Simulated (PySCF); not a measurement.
**methyl bromide: bond dissociation enthalpies at several levels**

Structure: `CBr` (CH3Br). Atom numbers as in the mapped SMILES `[CH3:1][Br:2]`.

All levels share the PBE0-D3(BJ)/def2-SVP structures and the PBE0-D3(BJ)/def2-SVP thermal terms; only the single-point energies (PySCF) change. Values are bond dissociation enthalpies (298 K, kJ/mol).

```
                           level  C1–H   time
                    HF/def2-TZVP   319  1.6 s
r2SCAN-D3(BJ)/def2-TZVP (grid 3)   397   12 s
          PBE0-D3(BJ)/def2-SV(P)   398  2.1 s
                 HSE06/def2-TZVP   402  9.3 s
         PBE0-D3(BJ)/aug-cc-pVDZ   402  3.8 s
               LC-ωPBE/def2-TZVP   402  8.2 s
            PBE-D3(BJ)/def2-TZVP   403  6.6 s
                  OPBE/def2-TZVP   403  6.5 s
             PBE0-D3(BJ)/cc-pVDZ   403  2.5 s
            PBE0-D3(BJ)/def2-SVP   403  2.4 s
        M06-L/def2-TZVP (grid 3)   404   13 s
         PBE0-D3(BJ)/ma-def2-SVP   404  2.7 s
        PBE0-D3(BJ)/ma-def2-TZVP   404    5 s
           PBE0-D3(BJ)/def2-TZVP   404      –
          PBE0-D3(BJ)/def2-TZVPD   404    6 s
           PBE0-D3(BJ)/def2-QZVP   405   16 s
         PBE0-D3(BJ)/def2-QZVPPD   405   21 s
           BLYP-D3(BJ)/def2-TZVP   405  6.8 s
          PBE0-D3(BJ)/def2-TZVPP   405  5.8 s
         PBE0-D3(BJ)/aug-cc-pVTZ   405   10 s
             PBE0-D3(BJ)/pcseg-2   405  5.4 s
           PBE0-D3(BJ)/def2-SVPD   406  3.5 s
             PBE0-D3(BJ)/cc-pVTZ   406  5.6 s
             PBE0-D3(BJ)/pcseg-1   407  2.3 s
                 B97-2/def2-TZVP   408  4.3 s
             BHandHLYP/def2-TZVP   408  4.5 s
         PBE0-D3(BJ)/aug-pcseg-1   409  3.7 s
  TPSS-D3(BJ)/def2-TZVP (grid 3)   411   12 s
 TPSSh-D3(BJ)/def2-TZVP (grid 3)   412  9.8 s
          B3LYP-D3(BJ)/def2-TZVP   412  4.7 s
          M06/def2-TZVP (grid 3)   412  9.8 s
              PBE0-D3(BJ)/6-31G*   413  2.2 s
      CAM-B3LYP-D3(BJ)/def2-TZVP   413  5.5 s
           BP86-D3(BJ)/def2-TZVP   414  6.7 s
          ωB97X-D3(BJ)/def2-TZVP   416  5.4 s
       M06-2X/def2-TZVP (grid 3)   419  9.1 s
 ωB97M-D3(BJ)/def2-TZVP (grid 3)   419   10 s
               PBE0-D3(BJ)/6-31G   421  1.9 s
                   LDA/def2-TZVP   446   13 s
```

Times are wall times for all single points of a level on 1 thread of Arm Neoverse V2, a shared host; the dash marks the run that also made the structures. BLYP, BP86, HSE06, LC-ωPBE, LDA, M06-L, OPBE, PBE, TPSS, r2SCAN ran on a slower path of this set-up, which computes the density-fitting integrals anew in every SCF cycle while the other levels store them. So the times needn't show the usual order of cost, and those levels read slower than they are.

Hartree-Fock leaves out electron correlation, so its bond energies come out too low, often by 100 kJ/mol or more.

The spread: 127 kJ/mol, from 319 to 446.

Known limits: spin-orbit coupling is left out of the energies, which matters for open shells on the heavier atoms; atoms from Ga to Kr are treated without relativity.
